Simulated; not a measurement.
System: methylaminoboronic acid, CH6BNO2, net charge 0, singlet state. 
Structure (B3LYP-D3(BJ)/def2-TZVP minimum search):
```
N
H 1 1.0057
B 1 1.4228 2 119.38
O 3 1.3752 1 122.75 2 -173.41
H 4 0.9593 3 114.46 1 4.27
O 3 1.3771 4 114.73 5 -176.25
H 6 0.9593 3 114.63 4 -176.32
C 1 1.4507 2 114.07 3 -172.86
H 8 1.0909 1 110.60 2 -34.11
H 8 1.0926 9 106.45 1 120.00
H 8 1.0963 9 107.88 10 115.73
```
Charge 0, spin multiplicity 1.


Wanted: enthalpy of formation at 298 K (from the atomisation energy, B3LYP-D3(BJ)/def2-TZVP harmonic zero-point and thermal terms from the program, and the atoms' enthalpies of formation in the G2/97 table, which holds older values for B and Si; no spin-orbit terms, and no core term in the frozen-core levels), in kcal/mol. Cores are frozen in the correlated levels unless marked. UHF or UKS for open shells. Spin-orbit coupling is left out. No relativistic terms. The coupled-cluster limit lacks core correlation, which all-electron functionals hold. CBS marks a two-point X^-3 extrapolation of the correlation energy; Hartree-Fock from the larger set.

```tsv
level	program	enthalpy of formation at 298 K (kcal/mol)
HF/STO-3G	unnamed code	49.2
HF/cc-pVDZ	unnamed code	147.0
HF/cc-pVQZ	unnamed code	124.9
revPBE/def2-TZVPD	unnamed code	-154.3
```

Task: Estimate the value at CCSD(T)/CBS(aug-cc-pVTZ,aug-cc-pVQZ) as computed with an electronic-structure code.

Result: -175.4 kcal/mol, so revPBE/def2-TZVPD differs from it by 21.1 kcal/mol.
